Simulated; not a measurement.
The first iterations of a band of C2H8Si + H (12 atoms, charge 0, multiplicity 2).

Method: UKS PBE-D4/6-31G*.

| Quantity | Value |
| --- | --- |
| movable images | 5 |
| climbing image | yes |
| spring | 5.0 eV/Å² |
| optimiser | quadratic models (default) |
| start path | through a guess of the saddle point |
| force threshold | 0.03 eV/Å |
| iteration limit | 60 |
| end points | relaxed |

First end point:

```xyz
12
Properties=species:S:1:pos:R:3
H 0.729 -1.046 1.078
Si -0.297 -0.485 0.129
C 0.460 -0.325 -1.600
C -0.915 1.184 0.779
H 2.738 -1.595 2.666
H -1.443 -1.461 0.086
H 1.319 0.368 -1.592
H 0.816 -1.301 -1.970
H -0.279 0.062 -2.322
H -0.088 1.912 0.845
H -1.355 1.080 1.785
H -1.686 1.607 0.114
```

Last end point:

```xyz
12
Properties=species:S:1:pos:R:3
H 1.887 -1.323 1.998
Si -0.511 -0.502 -0.001
C 0.387 -0.323 -1.666
C -0.982 1.182 0.744
H 2.490 -1.416 2.440
H -1.744 -1.360 -0.165
H 1.318 0.258 -1.554
H 0.650 -1.309 -2.083
H -0.254 0.198 -2.402
H -0.087 1.803 0.916
H -1.500 1.057 1.709
H -1.656 1.735 0.064
```

| iteration | highest image above the first end (eV) | largest band force component (eV/Å) |
| --- | --- | --- |
| 1 | 0.281 | 1.912 |
| 2 | 0.052 | 0.556 |

Question: Does the band converge within its limit, and where does its top end?

Answer: The forces met the threshold. It ended after 6 iterations with the highest image 0.038 eV above the first end. A vibrational analysis at the climbing image gives one clearly imaginary mode, 433i cm⁻¹: a first-order saddle point.

Run time: 65 s on 2 threads of Intel(R) Xeon(R) Platinum 8259CL CPU @ 2.50GHz (Skylake/Cascade Lake), with other jobs on the host, peak memory 0.15 GiB.
